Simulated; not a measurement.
Input file for the program: R-wB97M-V/def2-TZVPP on C2H4O (SMILES CC=O), a point of a torsion scan.

Input:
```yaml
crystal:
  periodic: [false, false, false]
  atoms:
    - {symbol: C, position_ang: [-0.63544677, -0.03031990, -0.11400789]}
    - {symbol: C, position_ang: [0.81901278, 0.06497989, 0.21939199]}
    - {symbol: O, position_ang: [1.28889965, -0.00132347, 1.31867981]}
    - {symbol: H, position_ang: [-0.94890749, 0.88886284, -0.60595762]}
    - {symbol: H, position_ang: [-1.22783509, -0.18988494, 0.78288601]}
    - {symbol: H, position_ang: [-0.79090236, -0.84906821, -0.81416562]}
    - {symbol: H, position_ang: [1.46589465, 0.21138596, -0.66966935]}
basis:
  gaussian:
    orbitals: def2-TZVPP
hamiltonian:
  xc: {name: wB97M-V}
scf: {lower_state_search: off}
```

The log:

```
WARN dft: RAYON_NUM_THREADS=1 ignored (pool sized by the plan → 1); use --threads N
Functional definition: wB97M-V
these checks for a lower state are left out or cut short: stability, starts, cluster_reference, orbital_swaps, neighbouring_geometries, increment
integrals: 0.06 GiB planned
747 factors; their error is unknown
integrals: 0.09 GiB planned
189 factors; integrals over basis functions are off by at most 1.2e-5 eV
mean field: 0.62 GiB planned
mean field evaluation 1: about -4181.8719 eV, gradient 4.6e1 eV
mean field evaluation 2: about -4181.6509 eV, gradient 5.1e1 eV
mean field evaluation 4: about -4185.8662 eV, gradient 1.8e0 eV
mean field evaluation 8: about -4185.8808 eV, gradient 4.0e-2 eV
mean field evaluation 16: about -4185.8719 eV, gradient 1.7e-5 eV
mean field -4185.87194007 eV, -153.8279565116 hartree, gradient 8.0e-6 eV, S^2 0.000000; 0 other end points of the search recorded, 0 dependent functions left out
reference -4185.87197630 eV, -153.8279578431 hartree; 12, 12 occupied and 137, 137 virtual orbitals, 747 factors
Total energy: -4185.87197630 eV, -153.8279578431 hartree
Checks for a lower state left out: stability, starts, cluster_reference, orbital_swaps, neighbouring_geometries, increment
```

The run converged.

Cost: around 2.2 core-seconds (rough).
